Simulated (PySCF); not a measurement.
Predicted microwave data (PySCF, PBE0-D3(BJ)/def2-SVP geometry optimisation, gas phase) for one isomer of C4H8F2:

* Rotational constants: A = 4588, B = 3053, C = 1976 MHz
* Dipole components: |μa| = 0.00 D, |μb| = 0.00 D, |μc| = 0.00 D
* Inertial defect: -19.98 u·Å²
* κ: -0.18

Problem. Which candidate fits, each taken in the one conformer that was computed?
A. `[CH3:1][C@H:2]([F:3])[C@@H:4]([CH3:5])[F:6]` with C1–C2–C4–C5 180°
B. `[CH3:1][C@@H:2]([F:3])[C@@H:4]([CH3:5])[F:6]` with C1–C2–C4–C5 -169°
C. `[CH3:1][CH2:2][CH2:3][CH:4]([F:5])[F:6]` with C1–C2–C3–C4 -177°, C2–C3–C4–F5 61°
D. `[CH3:1][CH2:2][C:3]([CH3:4])([F:5])[F:6]` with C1–C2–C3–C4 62°
E. `[CH3:1][C@H:2]([F:3])[CH2:4][CH2:5][F:6]` with C1–C2–C4–C5 180°, C2–C4–C5–F6 62°
F. `[CH3:1][CH:2]([CH2:3][F:4])[CH2:5][F:6]` with C1–C2–C3–F4 -59°, C1–C2–C5–F6 -176°

Solution. A. It is C[C@H](F)[C@@H](C)F, an asymmetric top, point group Ci. The candidates at the same level (rigid rotor, commonest isotopes):

| SMILES | A (MHz) | B (MHz) | C (MHz) | μa (D) | μb (D) | μc (D) | Δ (u·Å²) | point group | rotor |
| --- | --- | --- | --- | --- | --- | --- | --- | --- | --- |
| C[C@H](F)[C@@H](C)F | 4588 | 3053 | 1976 | 0.00 | 0.00 | 0.00 | -19.98 | Ci | asymmetric top |
| C[C@H](F)CCF | 6313 | 2028 | 1858 | 0.66 | 1.64 | 1.09 | -57.26 | C1 | near-prolate asymmetric top |
| CC(CF)CF | 4256 | 2789 | 2020 | 0.52 | 1.77 | 0.77 | -49.72 | C1 | asymmetric top |
| CCCC(F)F | 7862 | 1745 | 1528 | 1.86 | 0.49 | 0.93 | -23.07 | C1 | near-prolate asymmetric top |
| CCC(C)(F)F | 4805 | 2683 | 2614 | 1.52 | 1.05 | 1.20 | -100.20 | C1 | near-prolate asymmetric top |
| C[C@@H](F)[C@@H](C)F | 4714 | 2962 | 2282 | 0.00 | 0.00 | 2.31 | -56.35 | C2 | asymmetric top |

`CCCC(F)F` has A 71 % too high; `C[C@H](F)CCF` has A 38 % too high; `C[C@@H](F)[C@@H](C)F` has C 15 % too high; `CCC(C)(F)F` has C 32 % too high; `CC(CF)CF` has B 9 % too low. No structure here is proved a minimum.

Cost: 6 timed runs behind this (PBE0-D3(BJ)/def2-SVP geometry optimisation; inputs of 14 atoms) took 21 to 70 s of wall time each (median 28 s), on one thread of Arm Neoverse V1 or Arm Neoverse V2 (where recorded). Some hosts were shared with other jobs, which can slow a run.
